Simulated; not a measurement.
Input (wB97X/def2-TZVPD):

Input:
```yaml
crystal:
  periodic: [false, false, false]
  atoms:
    - {symbol: N, position_ang: [-1.07201969, 0.30995861, 0.43438167]}
    - {symbol: C, position_ang: [0.40417145, 0.22348478, 0.25168814]}
    - {symbol: O, position_ang: [0.89052568, -0.57475221, -0.63048817]}
    - {symbol: H, position_ang: [-1.37538165, -0.63905326, 0.64679768]}
    - {symbol: H, position_ang: [-1.49614046, 0.47367363, -0.49792324]}
    - {symbol: H, position_ang: [0.82642575, 1.25277844, 0.34423042]}
basis:
  gaussian:
    orbitals: def2-TZVPD
hamiltonian:
  xc: {name: wB97X}
```

Output:

```
WARN dft: RAYON_NUM_THREADS=1 ignored (pool sized by the plan → 1); use --threads N
Functional definition: wB97X
integrals: 0.05 GiB planned
690 factors; their error is unknown
integrals: 0.08 GiB planned
246 factors; integrals over basis functions are off by at most 2.3e-5 eV
mean field: 0.56 GiB planned
mean field evaluation 1: about -4616.7815 eV, gradient 5.5e1 eV
mean field evaluation 2: about -4613.9889 eV, gradient 7.1e1 eV
mean field evaluation 4: about -4622.1395 eV, gradient 3.1e0 eV
mean field evaluation 8: about -4622.1620 eV, gradient 6.5e-2 eV
mean field evaluation 16: about -4622.1528 eV, gradient 3.7e-4 eV
mean field -4622.15275687 eV, -169.8609808072 hartree, gradient 4.1e-5 eV, S^2 0.000000; 0 other end points of the search recorded, 0 dependent functions left out
reference -4622.15271993 eV, -169.8609794498 hartree; 12, 12 occupied and 129, 129 virtual orbitals, 690 factors
Total energy: -4622.15271993 eV, -169.8609794498 hartree
```
